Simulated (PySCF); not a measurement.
# SiNH4 (SMILES [NH][SiH3]) at 6 levels

We compute a comparison of 6 runs (U-wB97X-V/STO-3G, USVWN5/STO-3G, UCISD/STO-3G, ROCCSD(T)/STO-3G, UCCSD(T)/STO-3G, FCI/STO-3G) of SiNH4. Input form: a Python script.

Program for the calculation: PySCF 2.14.0.

2 further runs of the same task are left out: 2 set aside as unsound or not needed.

## (1) The system as given

SiNH4: 6 atoms, total charge 0, spin state doublet. As SMILES, `[NH][SiH3]`. The Si2–H4 distance was set to 1.789 Å, away from the relaxed value.

Bond lengths: N1–Si2 1.753 Å, N1–H3 1.023 Å, Si2–H5 1.491 Å, Si2–H6 1.481 Å. Angles: N1–Si2–H5 109.1°, N1–Si2–H6 109.3°, Si2–N1–H3 111.9°, H5–Si2–H6 109.5°. A long bond or contact: Si2–H4 1.789 Å.

## (2) The energy at U-wB97X-V/STO-3G (run 1)

Contents of geometry.xyz:

```xyz
6

N      0.813458    -0.709232     1.064585
Si     0.017658     0.473568     0.045085
H      1.144158    -1.514732     0.527785
H     -1.310600    -0.282300    -0.885500
H      1.010858     1.037768    -0.913815
H     -0.526742     1.560768     0.891285
```

Contents of job.py:

```python
from pyscf import gto, dft

mol = gto.M(
    atom='geometry.xyz',
    max_memory=1860,
    basis='sto-3g',
    spin=1,
    verbose=3,
)

ks = dft.UKS(mol, xc='wb97x-v')
ks.grids.level = 5
ks.conv_tol = 1e-10
ks.nlcgrids.level = 1
ks.kernel()
if not ks.converged:
    ks = ks.newton().run(ks.mo_coeff, ks.mo_occ)

e_final = ks.e_tot
print('E = %.10f Eh' % e_final)
```

Started as:

```
$ OMP_NUM_THREADS=1 python job.py
```

The log of the run:

```text
WARN: HOMO -0.22262181758564 >= LUMO -0.222621817585641

converged SCF energy = -342.390397897337  <S^2> = 0.75342807  2S+1 = 2.0034251
E = -342.3903978973 Eh
```

It took 29 s on 1 thread of Arm Neoverse V1, shared host; peak memory 0.2 GiB.

## (3) A single-point energy at USVWN5/STO-3G (run 2)

Contents of input.py:

```python
from pyscf import gto, dft

molecule = gto.M(
    atom='''
N      0.813458    -0.709232     1.064585
Si     0.017658     0.473568     0.045085
H      1.144158    -1.514732     0.527785
H     -1.310600    -0.282300    -0.885500
H      1.010858     1.037768    -0.913815
H     -0.526742     1.560768     0.891285
''',
    verbose=4,
    max_memory=1860,
    spin=1,
    basis='sto-3g',
)

mf = dft.UKS(molecule, xc='svwn')
mf.grids.level = 5
mf.conv_tol = 1e-10
mf.kernel()
if not mf.converged:
    mf = mf.newton().run(mf.mo_coeff, mf.mo_occ)

etot = mf.e_tot
print('E(%s) = %.9f' % ('SVWN5', etot))
```

Started as:

```
$ OMP_NUM_THREADS=1 python input.py
```

The log of the run:

```text
PySCF version 2.14.0

[... 102 lines left out ...]
converged SCF energy = -340.753516527009  <S^2> = 0.75260974  2S+1 = 2.002608
E(SVWN5) = -340.753516527
```

It took 3 s on 1 thread of Arm Neoverse V1, shared host; peak memory 0.14 GiB.

Run 3 isn't shown in full; the table further down has it.

## (4) A single-point energy at ROCCSD(T)/STO-3G (run 4)

Contents of calc.py:

```python
from pyscf import gto, cc

molecule = gto.M(
    atom=[
    ('N', (0.813458, -0.709232, 1.064585)),
    ('Si', (0.017658, 0.473568, 0.045085)),
    ('H', (1.144158, -1.514732, 0.527785)),
    ('H', (-1.310600, -0.282300, -0.885500)),
    ('H', (1.010858, 1.037768, -0.913815)),
    ('H', (-0.526742, 1.560768, 0.891285)),
],
    spin=1,
    verbose=3,
    charge=0,
    basis='sto-3g',
    max_memory=1860,
)

mf = molecule.ROHF()
mf.conv_tol = 1e-10
mf.kernel()
if not mf.converged:
    mf = mf.newton().run(mf.mo_coeff, mf.mo_occ)

mycc = cc.CCSD(mf, frozen=6)
mycc.kernel()
e_t = mycc.ccsd_t()
energy = mycc.e_tot + e_t
print('Final energy', energy)
```

Started as:

```
$ OMP_NUM_THREADS=1 python calc.py
```

The log of the run:

```text
converged SCF energy = -341.577787386548

WARN: RCCSD method does not support ROHF method. ROHF object is converted to UHF object and UCCSD method is called.

E(UCCSD) = -341.6918667685663  E_corr = -0.1140793820187983
UCCSD(T) correction = -0.00123689953388919
Final energy -341.6931036681002
```

It took 1.1 s on 1 thread of Arm Neoverse V1, shared host; peak memory 0.12 GiB.

Run 5 isn't shown in full; the table further down has it.

## (5) The energy at FCI/STO-3G (run 6)

Contents of run.py:

```python
from pyscf import gto, scf, mcscf

mol = gto.M(
    atom=[
    ('N', (0.813458, -0.709232, 1.064585)),
    ('Si', (0.017658, 0.473568, 0.045085)),
    ('H', (1.144158, -1.514732, 0.527785)),
    ('H', (-1.310600, -0.282300, -0.885500)),
    ('H', (1.010858, 1.037768, -0.913815)),
    ('H', (-0.526742, 1.560768, 0.891285)),
],
    max_memory=1860,
    verbose=4,
    basis='sto-3g',
    spin=1,
)

hf = scf.ROHF(mol)
hf.conv_tol = 1e-10
hf.kernel()
if not hf.converged:
    hf = hf.newton().run(hf.mo_coeff, hf.mo_occ)

cas = mcscf.CASCI(hf, hf.mo_coeff.shape[-1] - 6, (mol.nelec[0] - 6, mol.nelec[1] - 6))  # full CI above the frozen core
cas.fix_spin_(ss=0.75)
cas.kernel()
energy = cas.e_tot
print('E(%s) = %.9f' % ('FCI', energy))
```

Started as:

```
$ OMP_NUM_THREADS=1 python run.py
```

The log of the run:

```text
PySCF version 2.14.0

[... 64 lines left out ...]
converged SCF energy = -341.577787386548
[... 1 line left out ...]
******** <class 'pyscf.mcscf.casci.CASCI'> ********
CAS (7e+6e, 12o), ncore = 6, nvir = 0
natorb = False
canonicalization = True
sorting_mo_energy = False
******** <class 'pyscf.fci.addons.SpinPenaltyFCISolver'> ********
max. cycles = 200
conv_tol = 1e-08
davidson only = True
linear dependence = 1e-12
level shift = 0.001
max iter space = 12
nroots = 1
pspace_size = 400
spin = None
Density matrix diagonal elements [1.98629534 1.97905314 1.97286117 1.9679194  1.94872581 1.96369508
 1.00317322 0.06788332 0.02975446 0.02763065 0.02670715 0.02630125]
CASCI converged
CASCI E = -341.693646540179  E(CI) = -33.0554541564994  S^2 = 0.7500000
E(FCI) = -341.693646540
```

Wall time 18 s (1 thread of Arm Neoverse V1, shared host); peak memory 0.28 GiB.

## (6) All runs side by side

```tsv
run	level	nlc grid	integration grid	energy (Eh)	dipole moment (D) of the reference	HOMO energy (eV)	LUMO energy (eV)	wall time
1	U-wB97X-V/STO-3G	1	5	-342.390398	1.36	-6.76	3.39	29 s
2	USVWN5/STO-3G	–	5	-340.753517	1.46	-2.32	-1.15	3 s
3	UCISD/STO-3G	–	–	-341.685681	1.42	-8.15	7.82	0.95 s
4	ROCCSD(T)/STO-3G	–	–	-341.693104	1.40	–	–	1.1 s
5	UCCSD(T)/STO-3G	–	–	-341.693105	1.42	-8.15	7.82	1.1 s
6	FCI/STO-3G	–	–	-341.693647	1.40	–	–	18 s
```

## (7) Summary of results

| quantity | value |
| --- | --- |
| run 6: total energy | -341.69365 Eh |
| run 6: dipole moment (Hartree–Fock density) | 1.40 D |
| run 6: correlation energy (6 core orbitals frozen) | -115.9 mEh |

What this shows: Against full CI in this basis: UCISD +8.0 mEh; ROCCSD(T) +0.5 mEh; UCCSD(T) +0.5 mEh. Totals of different functionals can't be ranked against each other. In runs 1, 2, 3, 4, 5, 6 the basis is minimal, so the values are rough. All runs together took 53 s, the longest 29 s.
